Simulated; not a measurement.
Input file for the program: R-RI-MP2/aug-cc-pVQZ on C2H2 (SMILES C#C). Files ending in .json are basis or fitting sets from the Basis Set Exchange.

Input:
```yaml
crystal:
  periodic: [false, false, false]
  atoms:
    - {symbol: C, position_ang: [-0.13296582, -0.10574667, 0.11218648]}
    - {symbol: C, position_ang: [0.35732020, 0.38157968, -0.86583565]}
    - {symbol: H, position_ang: [-0.55975168, -0.53367843, 0.98988141]}
    - {symbol: H, position_ang: [0.78737977, 0.81099856, -1.73748790]}
basis:
  gaussian:
    orbitals: aug-cc-pVQZ
    fitting: {mean_field: def2-universal-JKFIT, correlation: aug-cc-pVQZ-RIFIT.json}
magnetization: {spin_polarized: false}
correlation: {method: mp2, electrons: outside_noble_gas}
scf: {lower_state_search: off}
```

Program output:

```
WARN dft: RAYON_NUM_THREADS=1 ignored (pool sized by the plan → 1); use --threads N
Functional definition: HF
these checks for a lower state are left out or cut short: stability, starts, cluster_reference, orbital_swaps, neighbouring_geometries, increment
integrals: 0.16 GiB planned
186 factors; integrals over basis functions are off by at most 2.5e0 eV
mean field: 0.28 GiB planned
mean field evaluation 1: about -2089.6654 eV, gradient 2.6e1 eV
mean field evaluation 2: about -2091.1356 eV, gradient 8.6e0 eV
mean field evaluation 4: about -2091.3294 eV, gradient 1.3e-1 eV
mean field evaluation 8: about -2091.3296 eV, gradient 6.2e-6 eV
mean field -2091.32958000 eV, -76.8549445108 hartree, gradient 6.2e-6 eV, S^2 0.000000; 0 other end points of the search recorded, 0 dependent functions left out
2 core orbitals not correlated
496 factors; their error is unknown
reference -2091.32958000 eV, -76.8549445108 hartree; 5, 5 occupied and 245, 245 virtual orbitals, 496 factors
second order -8.99031343 eV of doubles, -0.00000000 eV of singles
Total energy: -2100.31989343 eV, -77.1853324356 hartree
Checks for a lower state left out: stability, starts, cluster_reference, orbital_swaps, neighbouring_geometries, increment
```

The calculation finished and met its thresholds.

Cost: very roughly 1.7 core-seconds.
